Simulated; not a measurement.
C₄HFS (`FC1=C=C=CS1`), one more setting.

```yaml
crystal:
  periodic: [false, false, false]
  atoms:
    - {symbol: F, position_ang: [-0.362500, -1.451982, 1.978409]}
    - {symbol: C, position_ang: [-0.146057, -0.829411, 0.829691]}
    - {symbol: C, position_ang: [0.093753, -1.350686, -0.395882]}
    - {symbol: C, position_ang: [0.222636, -0.296480, -1.106669]}
    - {symbol: C, position_ang: [0.162025, 1.007527, -0.842825]}
    - {symbol: S, position_ang: [-0.168695, 0.923065, 0.878754]}
    - {symbol: H, position_ang: [0.259938, 1.929965, -1.387080]}
basis:
  gaussian: {orbitals: STO-3G}
magnetization: {spin_polarized: true, initial_magnetization: 0}
hamiltonian: {xc: {name: HF}}
correlation: {method: ccsd, electrons: all}
```

```sh
$ dft run in.yaml --threads 2 --pin off --events-out ev --progress --plain --max-ram 4352MiB
```

Output, abridged:

```
Functional definition: HF
470 factors; integrals over basis functions are off by at most 3.5e-5 eV
mean field evaluation 1: about -17442.5820 eV, gradient 2.2e1 eV
mean field evaluation 2: about -17442.7745 eV, gradient 2.2e1 eV
mean field evaluation 4: about -17446.2766 eV, gradient 2.2e0 eV
mean field evaluation 8: about -17446.3492 eV, gradient 8.1e-2 eV
mean field evaluation 16: about -17446.6373 eV, gradient 2.0e0 eV
mean field evaluation 32: about -17448.3500 eV, gradient 2.3e-2 eV
mean field evaluation 64: about -17446.0328 eV, gradient 3.7e-3 eV
mean field evaluation 96: about -17448.3842 eV, gradient 9.7e-5 eV
mean field -17448.33228434 eV, -641.2143845451 hartree, gradient 2.3e-6 eV, S^2 1.617934; 9 other end points of the search recorded, 0 dependent functions left out
determinant -17448.33228434 eV, -641.2143845451 hartree, with singles and doubles -17456.12047866 eV, -641.5005954075 hartree
determinant -17446.03283614 eV, -641.1298813825 hartree, with singles and doubles -17453.71433346 eV, -641.4121712022 hartree
determinant -17446.34586360 eV, -641.1413849294 hartree, with singles and doubles -17456.53551895 eV, -641.5158478568 hartree
reference -17448.33228434 eV, -641.2143845451 hartree; 25, 25 occupied and 10, 10 virtual orbitals, 470 factors
second order -5.45531208 eV of doubles, -0.00000000 eV of singles
cycle   1  -7.80495889 eV  change   -1.7e-2 eV  update   1.6e-2
cycle   2  -7.83452130 eV  change   -3.0e-2 eV  update   1.4e-2
cycle   3  -7.89933412 eV  change   -6.5e-2 eV  update   1.2e-2
cycle   4  -7.94485583 eV  change   -4.6e-2 eV  update   7.7e-3
cycle   5  -7.99916696 eV  change   -5.4e-2 eV  update   4.8e-3
cycle   6  -8.01842255 eV  change   -1.9e-2 eV  update   2.2e-3
cycle   7  -8.02002550 eV  change   -1.6e-3 eV  update   1.3e-3
cycle   8  -8.01473231 eV  change    5.3e-3 eV  update   8.9e-4
cycle   9  -8.01292917 eV  change    1.8e-3 eV  update   3.8e-4
cycle  10  -8.01235422 eV  change    5.7e-4 eV  update   1.8e-4
cycle  11  -8.01211136 eV  change    2.4e-4 eV  update   9.2e-5
cycle  12  -8.01211263 eV  change   -1.3e-6 eV  update   2.9e-5
WARN: the results are in doubt because among natural orbitals full CI differs from the method by -0.308 eV
Total energy: -17456.34439697 eV, -641.5088242534 hartree
In doubt: among natural orbitals full CI differs from the method by -0.308 eV
```

Run time 4.6 s (2 threads of an Arm Neoverse V1 on a shared host); peak host memory 0.42 GiB.
